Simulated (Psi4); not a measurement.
**U-wB97M-V/6-311+G(d,p) (sweep point 5) run of [C2H2F2]+ (SMILES [CH2+][C](F)F)**

Aim: the vertical ionisation energy of [C2H2F2]+ at U-wB97M-V/6-311+G** (sweep point 5), from 2 runs. 

The results are computed with Psi4 1.11.

4 further runs of the same task are left out: 4 set aside as unsound or not needed.

## 1. The molecule

The species is [C2H2F2]+ (6 atoms), meant as a doublet with charge +1. As SMILES, `[CH2+][C](F)F`. The coordinates come from a GFN2-xTB relaxation. This is one conformer, not always the lowest.

Bond lengths: C1–C2 1.388 Å, C2–F3 1.276 Å, C2–F4 1.276 Å, C1–H5 1.090 Å, C1–H6 1.090 Å. Angles: C1–C2–F3 123.4°, C1–C2–F4 123.5°, F3–C2–F4 113.1°, C2–C1–H5 120.5°, C2–C1–H6 120.4°, H5–C1–H6 119.1°.

## 2. The energy at U-wB97M-V/6-311+G(d,p) (sweep point 5)

calc.inp

```
memory 1600 mb

molecule {
  1 2
  C     -0.58815836     1.18652124    -0.47520943
  C      0.50967803    -1.02612129     0.41005167
  F     -0.75912188    -2.88111424     1.28590194
  F      2.88969360    -1.41308050     0.43174573
  H      0.58214903     2.71572541    -1.20447364
  H     -2.63420263     1.41806938    -0.44801627
  units bohr
  symmetry c1
}

set basis 6-311+G**
set reference uks
set puream true
set scf_type pk
set dft_radial_points 75
set dft_spherical_points 302
set maxiter 150

e, wfn = energy("wb97m-v", return_wfn=True)
```

On the command line:

```console
$ psi4 calc.inp calc.out -n 1
```

calc.out:

```text
[...]
  Running in c1 symmetry.
[...]
  Nuclear repulsion =  118.497687052403251
[...]
  Multiplicity = 2
[...]
  Nalpha       = 16
  Nbeta        = 15
[...]
    Number of basis functions: 100
[...]
   @UKS iter   1:  -276.62197382552301   -6.30878e-02   4.11404e-03 DIIS/ADIIS
[...]
   @UKS iter   9:  -276.69729625247959   -4.32740e-08   5.37390e-07 DIIS
[...]
   @S^2 Observed:                7.521451811E-01
[...]
    Orbital Energies [Eh]
    ---------------------
    Alpha Occupied:
       1A    -25.256263     2A    -25.256110     3A    -10.875665
       4A    -10.704007     5A     -1.755285     6A     -1.688068
       7A     -1.230827     8A     -1.069023     9A     -1.006315
      10A     -0.963293    11A     -0.949729    12A     -0.864596
      13A     -0.854745    14A     -0.840990    15A     -0.816172
      16A     -0.688220
    Alpha Virtual:
      17A     -0.224299    18A     -0.141533    19A     -0.094914
      20A     -0.091967    21A     -0.084921    22A     -0.077565
      23A     -0.051588    24A     -0.034141    25A     -0.021946
[...]
  @UKS Final Energy:  -276.69729625247959
   => Energetics <=
    Nuclear Repulsion Energy =            118.4976870524032506
    One-Electron Energy =                -606.9557860049671945
    Two-Electron Energy =                 234.9966939517916558
    DFT Exchange-Correlation Energy =     -23.3641363533793545
    Empirical Dispersion Energy =           0.0000000000000000
    VV10 Nonlocal Energy =                  0.1282451016720441
    Total Energy =                       -276.6972962524795889
[...]
 Multipole Moments:
 ------------------------------------------------------------------------------------
     Multipole            Electronic (a.u.)      Nuclear  (a.u.)        Total (a.u.)
 ------------------------------------------------------------------------------------
 L = 1.  Multiply by 2.5417464519 to convert [e a0] to [Debye]
 Dipole X            :          1.3554744           -2.0779374           -0.7224630
 Dipole Y            :         -2.7294331            4.1870476            1.4576144
 Dipole Z            :          1.0912442           -1.6742951           -0.5830508
 Magnitude           :                                                    1.7281611
[...]
```

Run time: 51 s. Hardware: 1 thread of Intel Xeon 6975P-C (Granite Rapids), shared host; peak memory 0.76 GiB.

## 3. Singlet [C2H2F2]2+, same level

job.in

```
memory 1600 mb

molecule {
  2 1
  C     -0.58815836     1.18652124    -0.47520943
  C      0.50967803    -1.02612129     0.41005167
  F     -0.75912188    -2.88111424     1.28590194
  F      2.88969360    -1.41308050     0.43174573
  H      0.58214903     2.71572541    -1.20447364
  H     -2.63420263     1.41806938    -0.44801627
  units bohr
  symmetry c1
}

set globals {
  puream               true
  scf_type             pk
  dft_radial_points    75
  dft_spherical_points 302
}

e = energy("wb97m-v/6-311+G**")
print_variables()
```

On the command line:

```console
$ psi4 -i job.in -o job.out -n 1
```

job.out:

```text
[...]
  Running in c1 symmetry.
[...]
  Nuclear repulsion =  118.497687052403251
[...]
  Multiplicity = 1
[...]
  Nalpha       = 15
  Nbeta        = 15
[...]
    Number of basis functions: 100
[...]
   @RKS iter   1:  -275.89609531550252    6.62791e-01   4.24534e-03 DIIS/ADIIS
[...]
   @RKS iter   9:  -275.98891261123356   -2.00538e-08   4.17704e-07 DIIS
[...]
    Orbital Energies [Eh]
    ---------------------
    Doubly Occupied:
       1A    -25.558113     2A    -25.558003     3A    -11.202173
       4A    -11.096907     5A     -2.041616     6A     -1.973245
       7A     -1.559973     8A     -1.353098     9A     -1.291801
      10A     -1.259302    11A     -1.236064    12A     -1.161538
      13A     -1.136070    14A     -1.126711    15A     -1.108962
[...]
  @RKS Final Energy:  -275.98891261123356
   => Energetics <=
    Nuclear Repulsion Energy =            118.4976870524032506
    One-Electron Energy =                -597.1344523760458287
    Two-Electron Energy =                 225.6691146943583135
    DFT Exchange-Correlation Energy =     -23.1467200995273359
    Empirical Dispersion Energy =           0.0000000000000000
    VV10 Nonlocal Energy =                  0.1254581175780213
    Total Energy =                       -275.9889126112335589
[...]
 Multipole Moments:
 ------------------------------------------------------------------------------------
     Multipole            Electronic (a.u.)      Nuclear  (a.u.)        Total (a.u.)
 ------------------------------------------------------------------------------------
 L = 1.  Multiply by 2.5417464519 to convert [e a0] to [Debye]
 Dipole X            :          0.7427744           -2.0779374           -1.3351630
 Dipole Y            :         -1.4947145            4.1870476            2.6923331
 Dipole Z            :          0.5970884           -1.6742951           -1.0772067
 Magnitude           :                                                    3.1924430
[...]
```

It took 49 s on 1 thread of Intel Xeon 6975P-C (Granite Rapids), shared host; peak memory 0.76 GiB.

## 4. What came out

At U-wB97M-V/6-311+G** (sweep point 5):

| quantity | value |
| --- | --- |
| doublet [C2H2F2]+: total energy | -276.69730 Eh |
| doublet [C2H2F2]+: HOMO energy (highest over α and β) | -18.73 eV |
| doublet [C2H2F2]+: LUMO energy (lowest over α and β) | -10.24 eV |
| doublet [C2H2F2]+: ⟨S²⟩ | 0.752 |
| singlet [C2H2F2]2+: total energy | -275.98891 Eh |
| singlet [C2H2F2]2+: HOMO energy | -30.18 eV |
| singlet [C2H2F2]2+: LUMO energy | -19.77 eV |
| singlet [C2H2F2]2+: HOMO–LUMO gap | 10.41 eV |
| vertical ionisation energy (to the singlet dication) | 19.276 eV |

What this shows: The vertical ionisation energy comes to 19.28 eV (1860 kJ/mol). Only the singlet of the ionised species was computed; a triplet could lie lower.
